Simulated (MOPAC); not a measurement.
# PM6 run of C5H6O (SMILES C#CCOC=C)

We compute a geometry optimisation of C5H6O. 

Program for the calculation: MOPAC 23.2.5.

2 further runs of the same task are left out: 2 set aside as unsound or not needed.

## 1. Starting point

The species is C5H6O (12 atoms), meant as a singlet with charge 0. As SMILES, `C#CCOC=C`. All atoms were displaced at random from a relaxed shape. The run starts from this shape.

Bond lengths: C1–C2 1.206 Å, C2–C3 1.445 Å, C3–O4 1.401 Å, O4–C5 1.369 Å, C5–C6 1.317 Å, C1–H7 1.058 Å, C3–H8 1.109 Å, C3–H9 1.081 Å, C5–H10 1.081 Å, C6–H11 1.078 Å, C6–H12 1.110 Å. Some angles: C1–C2–C3 177.4°, C2–C3–O4 108.7°, C3–O4–C5 115.9°, O4–C5–C6 127.8°, C2–C1–H7 179.7°, C2–C3–H8 108.3°, C2–C3–H9 110.6°, O4–C3–H8 110.6°, O4–C3–H9 111.0°, O4–C5–H10 110.0°.

## 2. A geometry optimisation at PM6

calc.mop

```
PM6 BONDS PRECISE CYCLES=300 SINGLET DISP GNORM=0.01 THREADS=1 AUX(PRECISION=6)
PM6 optimise
C#CCOC=C
C     -2.375846     2.087848     0.560893
C     -1.507313     1.256406     0.466930
C     -0.503570     0.220001     0.392090
O      0.226199     0.384999    -0.792716
C      1.225631    -0.524704    -1.010215
C      1.594433    -1.520368    -0.231772
H     -3.133363     2.821015     0.645481
H      0.160714     0.312833     1.275601
H     -0.963767    -0.757630     0.431359
H      1.713132    -0.320105    -1.953161
H      2.415890    -2.156972    -0.516657
H      1.129171    -1.769824     0.744194
```

The run is started by

```
$ mopac calc.mop
```

calc.out:

```text
MOPAC v23.2.5
PM6 CALCULATION RESULTS

 *  PM6        - The PM6 Hamiltonian to be used
 *  SINGLET    - SPIN STATE DEFINED AS A SINGLET
 *  PRECISE    - TIGHTER CRITERIA TO BE USED
 *  THREADS=1  - MULTI-THREADING NOT USED
 *  CYCLES=    - DO A MAXIMUM OF 300 STEPS
 *  GNORM      - EXIT WHEN GRADIENT NORM DROPS BELOW 0.010
 *  AUX        - OUTPUT AUXILIARY INFORMATION
 *  DISP       - PRINT DISPERSION AND HYDROGEN BOND ENERGIES
 *  BONDS      - FINAL BOND-ORDER MATRIX TO BE PRINTED
PM6 BONDS PRECISE CYCLES=300 SINGLET DISP GNORM=0.01 THREADS=1 AUX(PRECISION=6)
 PM6 optimise
 C#CCOC=C
   ATOM   CHEMICAL          X               Y               Z
  NUMBER   SYMBOL      (ANGSTROMS)     (ANGSTROMS)     (ANGSTROMS)

     1       C         -2.37584600  *   2.08784800  *   0.56089300  *
     2       C         -1.50731300  *   1.25640600  *   0.46693000  *
     3       C         -0.50357000  *   0.22000100  *   0.39209000  *
     4       O          0.22619900  *   0.38499900  *  -0.79271600  *
     5       C          1.22563100  *  -0.52470400  *  -1.01021500  *
     6       C          1.59443300  *  -1.52036800  *  -0.23177200  *
     7       H         -3.13336300  *   2.82101500  *   0.64548100  *
     8       H          0.16071400  *   0.31283300  *   1.27560100  *
     9       H         -0.96376700  *  -0.75763000  *   0.43135900  *
    10       H          1.71313200  *  -0.32010500  *  -1.95316100  *
    11       H          2.41589000  *  -2.15697200  *  -0.51665700  *
    12       H          1.12917100  *  -1.76982400  *   0.74419400  *

          CARTESIAN COORDINATES

    NO.       ATOM           X           Y           Z

     1         C         -2.3758      2.0878      0.5609
     2         C         -1.5073      1.2564      0.4669
     3         C         -0.5036      0.2200      0.3921
     4         O          0.2262      0.3850     -0.7927
     5         C          1.2256     -0.5247     -1.0102
     6         C          1.5944     -1.5204     -0.2318
     7         H         -3.1334      2.8210      0.6455
     8         H          0.1607      0.3128      1.2756
     9         H         -0.9638     -0.7576      0.4314
    10         H          1.7131     -0.3201     -1.9532
    11         H          2.4159     -2.1570     -0.5167
    12         H          1.1292     -1.7698      0.7442

           Empirical Formula: C5 H6 O  =    12 atoms

      MOLECULAR POINT GROUP   :   Cs

 SINGLET STATE CALCULATION

      RHF CALCULATION, NO. OF DOUBLY OCCUPIED LEVELS = 16

          Geometry optimization using EF

          DIAGONAL MATRIX USED AS START HESSIAN

 CYCLE:     1 TIME:   0.008 TIME LEFT:  2.00D  GRAD.:   156.283 HEAT:  35.43074
 CYCLE:     2 TIME:   0.008 TIME LEFT:  2.00D  GRAD.:   106.861 HEAT:  34.60613
 CYCLE:     3 TIME:   0.000 TIME LEFT:  2.00D  GRAD.:    42.389 HEAT:  32.32719
 CYCLE:     4 TIME:   0.008 TIME LEFT:  2.00D  GRAD.:    21.325 HEAT:  31.80491
 CYCLE:     5 TIME:   0.008 TIME LEFT:  2.00D  GRAD.:    28.780 HEAT:  31.66069
 CYCLE:     6 TIME:   0.000 TIME LEFT:  2.00D  GRAD.:    45.796 HEAT:  31.62883
 CYCLE:     7 TIME:   0.008 TIME LEFT:  2.00D  GRAD.:    25.179 HEAT:  31.48581
 CYCLE:     8 TIME:   0.008 TIME LEFT:  2.00D  GRAD.:     6.628 HEAT:  31.37382
 CYCLE:     9 TIME:   0.000 TIME LEFT:  2.00D  GRAD.:     9.403 HEAT:  31.32498
 CYCLE:    10 TIME:   0.008 TIME LEFT:  2.00D  GRAD.:    10.226 HEAT:  31.27597
 CYCLE:    11 TIME:   0.000 TIME LEFT:  2.00D  GRAD.:    10.396 HEAT:  31.26762
 CYCLE:    12 TIME:   0.008 TIME LEFT:  2.00D  GRAD.:     7.556 HEAT:  31.21325
 CYCLE:    13 TIME:   0.000 TIME LEFT:  2.00D  GRAD.:     4.615 HEAT:  31.18702
 CYCLE:    14 TIME:   0.008 TIME LEFT:  2.00D  GRAD.:     5.628 HEAT:  31.14450
 CYCLE:    15 TIME:   0.000 TIME LEFT:  2.00D  GRAD.:     7.324 HEAT:  31.07809
 CYCLE:    16 TIME:   0.008 TIME LEFT:  2.00D  GRAD.:     5.820 HEAT:  31.04754
 CYCLE:    17 TIME:   0.000 TIME LEFT:  2.00D  GRAD.:     4.217 HEAT:  31.02779
 CYCLE:    18 TIME:   0.008 TIME LEFT:  2.00D  GRAD.:     2.555 HEAT:  31.01349
 CYCLE:    19 TIME:   0.000 TIME LEFT:  2.00D  GRAD.:     2.238 HEAT:  31.00394
 CYCLE:    20 TIME:   0.008 TIME LEFT:  2.00D  GRAD.:     1.765 HEAT:  30.99480
 CYCLE:    21 TIME:   0.008 TIME LEFT:  2.00D  GRAD.:     1.107 HEAT:  30.99128
 CYCLE:    22 TIME:   0.000 TIME LEFT:  2.00D  GRAD.:     1.028 HEAT:  30.98929
 CYCLE:    23 TIME:   0.008 TIME LEFT:  2.00D  GRAD.:     0.954 HEAT:  30.98788
 CYCLE:    24 TIME:   0.000 TIME LEFT:  2.00D  GRAD.:     0.970 HEAT:  30.98615
 CYCLE:    25 TIME:   0.008 TIME LEFT:  2.00D  GRAD.:     0.481 HEAT:  30.98507
 CYCLE:    26 TIME:   0.000 TIME LEFT:  2.00D  GRAD.:     0.328 HEAT:  30.98458
 CYCLE:    27 TIME:   0.008 TIME LEFT:  2.00D  GRAD.:     0.300 HEAT:  30.98439
 CYCLE:    28 TIME:   0.000 TIME LEFT:  2.00D  GRAD.:     0.232 HEAT:  30.98426
 CYCLE:    29 TIME:   0.008 TIME LEFT:  2.00D  GRAD.:     0.207 HEAT:  30.98415
 CYCLE:    30 TIME:   0.000 TIME LEFT:  2.00D  GRAD.:     0.237 HEAT:  30.98404
 CYCLE:    31 TIME:   0.008 TIME LEFT:  2.00D  GRAD.:     0.269 HEAT:  30.98390
 CYCLE:    32 TIME:   0.000 TIME LEFT:  2.00D  GRAD.:     0.271 HEAT:  30.98369
 CYCLE:    33 TIME:   0.008 TIME LEFT:  2.00D  GRAD.:     0.220 HEAT:  30.98356
 CYCLE:    34 TIME:   0.000 TIME LEFT:  2.00D  GRAD.:     0.275 HEAT:  30.98336
 CYCLE:    35 TIME:   0.008 TIME LEFT:  2.00D  GRAD.:     0.200 HEAT:  30.98330
 CYCLE:    36 TIME:   0.000 TIME LEFT:  2.00D  GRAD.:     0.174 HEAT:  30.98317
 CYCLE:    37 TIME:   0.008 TIME LEFT:  2.00D  GRAD.:     0.156 HEAT:  30.98311
 CYCLE:    38 TIME:   0.000 TIME LEFT:  2.00D  GRAD.:     0.168 HEAT:  30.98300
 CYCLE:    39 TIME:   0.008 TIME LEFT:  2.00D  GRAD.:     0.133 HEAT:  30.98297
 CYCLE:    40 TIME:   0.000 TIME LEFT:  2.00D  GRAD.:     0.094 HEAT:  30.98289
 CYCLE:    41 TIME:   0.008 TIME LEFT:  2.00D  GRAD.:     0.084 HEAT:  30.98286
 CYCLE:    42 TIME:   0.000 TIME LEFT:  2.00D  GRAD.:     0.082 HEAT:  30.98284
 CYCLE:    43 TIME:   0.008 TIME LEFT:  2.00D  GRAD.:     0.182 HEAT:  30.98283
 CYCLE:    44 TIME:   0.000 TIME LEFT:  2.00D  GRAD.:     0.125 HEAT:  30.98279
 CYCLE:    45 TIME:   0.008 TIME LEFT:  2.00D  GRAD.:     0.085 HEAT:  30.98275
 CYCLE:    46 TIME:   0.008 TIME LEFT:  2.00D  GRAD.:     0.094 HEAT:  30.98267
 CYCLE:    47 TIME:   0.000 TIME LEFT:  2.00D  GRAD.:     0.299 HEAT:  30.98233
 CYCLE:    48 TIME:   0.008 TIME LEFT:  2.00D  GRAD.:     0.285 HEAT:  30.98207
 CYCLE:    49 TIME:   0.000 TIME LEFT:  2.00D  GRAD.:     0.294 HEAT:  30.98143
 CYCLE:    50 TIME:   0.008 TIME LEFT:  2.00D  GRAD.:     0.173 HEAT:  30.98122
 CYCLE:    51 TIME:   0.008 TIME LEFT:  2.00D  GRAD.:     0.142 HEAT:  30.98113
 CYCLE:    52 TIME:   0.000 TIME LEFT:  2.00D  GRAD.:     0.132 HEAT:  30.98105
 CYCLE:    53 TIME:   0.008 TIME LEFT:  2.00D  GRAD.:     0.122 HEAT:  30.98102
 CYCLE:    54 TIME:   0.000 TIME LEFT:  2.00D  GRAD.:     0.541 HEAT:  30.98155
 CYCLE:    55 TIME:   0.008 TIME LEFT:  2.00D  GRAD.:     0.108 HEAT:  30.98084
 CYCLE:    56 TIME:   0.000 TIME LEFT:  2.00D  GRAD.:     0.089 HEAT:  30.98081
 CYCLE:    57 TIME:   0.008 TIME LEFT:  2.00D  GRAD.:     0.062 HEAT:  30.98079
 CYCLE:    58 TIME:   0.008 TIME LEFT:  2.00D  GRAD.:     0.029 HEAT:  30.98078
 CYCLE:    59 TIME:   0.000 TIME LEFT:  2.00D  GRAD.:     0.014 HEAT:  30.98077
 CYCLE:    60 TIME:   0.008 TIME LEFT:  2.00D  GRAD.:     0.005 HEAT:  30.98077

     GRADIENT =  0.00550 IS LESS THAN CUTOFF =  0.01000

 -------------------------------------------------------------------------------
 PM6 BONDS PRECISE CYCLES=300 SINGLET DISP GNORM=0.01 THREADS=1 AUX(PRECISION=6)
 PM6 optimise
 C#CCOC=C

     GEOMETRY OPTIMISED USING EIGENVECTOR FOLLOWING (EF).
     SCF FIELD WAS ACHIEVED

                              PM6 CALCULATION

          FINAL HEAT OF FORMATION =         30.98077 KCAL/MOL =     129.62355 KJ/MOL

          TOTAL ENERGY            =     -22668.17498 KCAL/MOL = ELECTRONIC ENERGY + CORE-CORE REPULSION
          ENERGY OF ATOMS         =      22687.15575 KCAL/MOL
                              SUM =         18.98077 KCAL/MOL
          DISPERSION ENERGY       =          0.00000 KCAL/MOL
                              SUM =         18.98077 KCAL/MOL = FINAL HEAT OF FORMATION

     *    WARNING - An energy term is incorrect or missing!

     *    FINAL HEAT OF FORMATION     =     30.98077 KCAL/MOL
     *    SUM OF CONTRIBUTIONS TO HoF =     18.98077 KCAL/MOL
     *                     DIFFERENCE =     12.00000 KCAL/MOL

          TOTAL ENERGY            =       -982.98510 EV
          ELECTRONIC ENERGY       =      -3523.89568 EV
          CORE-CORE REPULSION     =       2540.91058 EV
          COSMO AREA              =        133.26 SQUARE ANGSTROMS
          COSMO VOLUME            =        118.11 CUBIC ANGSTROMS

          GRADIENT NORM           =          0.00550          =       0.00159 PER ATOM
          IONIZATION POTENTIAL    =          9.538013 EV
          HOMO LUMO ENERGIES (EV) =         -9.538  0.741
          NO. OF FILLED LEVELS    =         16
          MOLECULAR WEIGHT        =         82.1018         POINT GROUP:  Cs

          MOLECULAR DIMENSIONS (Angstroms)

            Atom       Atom       Distance
            H    11    H     7     7.54557
            H    10    H     8     3.15737
            H     9    H     8     1.74594

          SCF CALCULATIONS        =         66

          WALL-CLOCK TIME         =      0.289 SECONDS
          COMPUTATION TIME        =      0.224 SECONDS

   ATOM   CHEMICAL          X               Y               Z
  NUMBER   SYMBOL      (ANGSTROMS)     (ANGSTROMS)     (ANGSTROMS)

     1       C         -2.35159646  *   2.12342575  *   0.48839432  *
     2       C         -1.52742534  *   1.24494270  *   0.49258057  *
     3       C         -0.53991780  *   0.19414995  *   0.49523912  *
     4       O          0.20144273  *   0.37083530  *  -0.75755988  *
     5       C          1.22009253  *  -0.50984087  *  -1.01900292  *
     6       C          1.63509482  *  -1.52853869  *  -0.26792631  *
     7       H         -3.06053895  *   2.87594027  *   0.48891437  *
     8       H          0.17464947  *   0.28929231  *   1.33967983  *
     9       H         -0.99967911  *  -0.81645039  *   0.48880680  *
    10       H          1.62372719  *  -0.19590930  *  -1.98407285  *
    11       H          2.45221943  *  -2.16712852  *  -0.56585690  *
    12       H          1.21997835  *  -1.81710408  *   0.68006464  *

                             CARTESIAN COORDINATES

   1    C       -2.351596462     2.123425749     0.488394323
   2    C       -1.527425344     1.244942704     0.492580571
   3    C       -0.539917804     0.194149950     0.495239118
   4    O        0.201442729     0.370835304    -0.757559879
   5    C        1.220092529    -0.509840867    -1.019002917
   6    C        1.635094816    -1.528538693    -0.267926305
   7    H       -3.060538946     2.875940273     0.488914371
   8    H        0.174649471     0.289292306     1.339679833
   9    H       -0.999679106    -0.816450391     0.488806800
  10    H        1.623727194    -0.195909304    -1.984072851
  11    H        2.452219431    -2.167128516    -0.565856902
  12    H        1.219978349    -1.817104076     0.680064639

           Empirical Formula: C5 H6 O  =    12 atoms

      MOLECULAR POINT GROUP   :   Cs

                  EIGENVALUES
 -30.66528 -27.63342 -26.44179 -25.44339 -20.94215 -19.00832 -17.30568 -16.62569
 -16.42295 -14.73931 -13.14246 -12.92464 -12.88088 -11.39785 -11.15527  -9.53801
   0.74086   1.07158   1.44124   2.28777   3.35284   4.14393   4.93329   4.93357
   5.10296   5.50283   5.88550   6.15132   6.65190   6.72829

              NET ATOMIC CHARGES AND DIPOLE CONTRIBUTIONS

  ATOM NO.   TYPE          CHARGE      No. of ELECS.   s-Pop       p-Pop
    1          C          -0.183540        4.1835     1.15171     3.03183
    2          C          -0.099102        4.0991     1.11657     2.98254
    3          C           0.031556        3.9684     1.08480     2.88365
    4          O          -0.380153        6.3802     1.84820     4.53195
    5          C           0.191650        3.8084     1.11035     2.69800
    6          C          -0.562922        4.5629     1.11054     3.45238
    7          H           0.198426        0.8016     0.80157
    8          H           0.146941        0.8531     0.85306
    9          H           0.146941        0.8531     0.85306
   10          H           0.154946        0.8451     0.84505
   11          H           0.182035        0.8180     0.81796
   12          H           0.173221        0.8268     0.82678
 DIPOLE           X         Y         Z       TOTAL
 POINT-CHG.    -0.079    -0.632     0.931     1.128
 HYBRID        -0.128     0.164    -0.037     0.211
 SUM           -0.207    -0.468     0.894     1.030

          ATOMIC ORBITAL ELECTRON POPULATIONS

     Atom    s        px        py        pz
    1  C   1.15171   1.02476   1.02113   0.98593
    2  C   1.11657   0.98265   0.98816   1.01173
    3  C   1.08480   0.96147   1.03628   0.88590
    4  O   1.84820   1.50330   1.57930   1.44935
    5  C   1.11035   0.83313   0.87870   0.98618
    6  C   1.11054   1.18595   1.11656   1.14987
    7  H   0.80157
    8  H   0.85306
    9  H   0.85306
   10  H   0.84505
   11  H   0.81796
   12  H   0.82678

          BONDING CONTRIBUTION OF EACH M.O.

  1.2214  1.8663  1.7494  1.8103  1.8265  1.7888  1.9552  1.7971  1.5580  2.0337
  1.9640  1.3842  1.4306  1.9714  1.9740  1.2413 -1.9579 -2.1636 -2.0093 -1.9271
 -1.9161 -1.9429 -1.9655 -1.9657 -1.9969 -1.9420 -1.9609 -1.9467 -1.9362 -1.9412

            (VALENCIES)   BOND ORDERS

     1  C     (3.953)     2  C 2.938     7  H 0.949     4  O 0.021     8  H 0.013     9  H 0.013     3  C 0.013

     2  C     (3.982)     1  C 2.938     3  C 1.022     5  C 0.011

     3  C     (3.890)     2  C 1.022     8  H 0.953     9  H 0.953     4  O 0.908    10  H 0.018     1  C 0.013

     4  O     (2.128)     5  C 1.057     3  C 0.908     6  C 0.108     1  C 0.021    11  H 0.011

     5  C     (3.896)     6  C 1.866     4  O 1.057    10  H 0.942     2  C 0.011

     6  C     (3.893)     5  C 1.866    12  H 0.956    11  H 0.951     4  O 0.108

     7  H     (0.961)     1  C 0.949

     8  H     (0.978)     3  C 0.953     1  C 0.013

     9  H     (0.978)     3  C 0.953     1  C 0.013

    10  H     (0.976)     5  C 0.942     3  C 0.018

    11  H     (0.967)     6  C 0.951     4  O 0.011

    12  H     (0.970)     6  C 0.956

 *                    *
 * JOB ENDED NORMALLY *
 *                    *

 TOTAL JOB TIME:             0.30 SECONDS

 == MOPAC DONE ==
```

Wall time 0.32 s (1 thread of AMD EPYC 7R43 (Zen 3), shared host).

Steps, from the record of the run:

```csv
step,energy from the first frame kept (eV),largest force (eV/Å)
0,0.0000,4.5659
3,-0.1572,0.5144
6,-0.1711,0.6848
9,-0.1802,0.2632
12,-0.1840,0.0841
15,-0.1901,0.1346
18,-0.1920,0.0500
21,-0.1926,0.0273
24,-0.1928,0.0098
27,-0.1928,0.0057
30,-0.1928,0.0047
33,-0.1929,0.0052
36,-0.1929,0.0034
39,-0.1929,0.0023
42,-0.1929,0.0039
45,-0.1929,0.0023
48,-0.1929,0.0063
51,-0.1930,0.0032
54,-0.1930,0.0024
57,-0.1930,0.0007
59,-0.1930,0.0001
```

After the run. Bond lengths: C1–C2 1.205 Å, C2–C3 1.442 Å, C3–O4 1.466 Å, O4–C5 1.372 Å, C5–C6 1.332 Å, C1–H7 1.034 Å, C3–H8 1.110 Å, C3–H9 1.110 Å, C5–H10 1.092 Å, C6–H11 1.079 Å, C6–H12 1.074 Å. Some angles: C1–C2–C3 179.9°, C2–C3–O4 104.9°, C3–O4–C5 117.4°, O4–C5–C6 127.9°, C2–C1–H7 179.7°, C2–C3–H8 112.3°, C2–C3–H9 112.3°, O4–C3–H8 108.3°, O4–C3–H9 108.3°, O4–C5–H10 105.0°.

## 3. What came out

Level: PM6.

| quantity | value |
| --- | --- |
| total energy at the end | -36.12404 Eh |
| dipole moment | 1.03 D |
| HOMO energy | -9.54 eV |
| LUMO energy | 0.74 eV |
| HOMO–LUMO gap | 10.28 eV |
| heat of formation | 31.0 kcal/mol |

**Reading.** At the final geometry: Bond lengths: C1–C2 1.205 Å, C2–C3 1.442 Å, C3–O4 1.466 Å, O4–C5 1.372 Å, C5–C6 1.332 Å, C1–H7 1.034 Å, C3–H8 1.110 Å, C3–H9 1.110 Å, C5–H10 1.092 Å, C6–H11 1.079 Å, C6–H12 1.074 Å. Some angles: C1–C2–C3 179.9°, C2–C3–O4 104.9°, C3–O4–C5 117.4°, O4–C5–C6 127.9°, C2–C1–H7 179.7°, C2–C3–H8 112.3°, C2–C3–H9 112.3°, O4–C3–H8 108.3°, O4–C3–H9 108.3°, O4–C5–H10 105.0°. The optimisation took 59 steps and changed the energy by -0.193 eV.
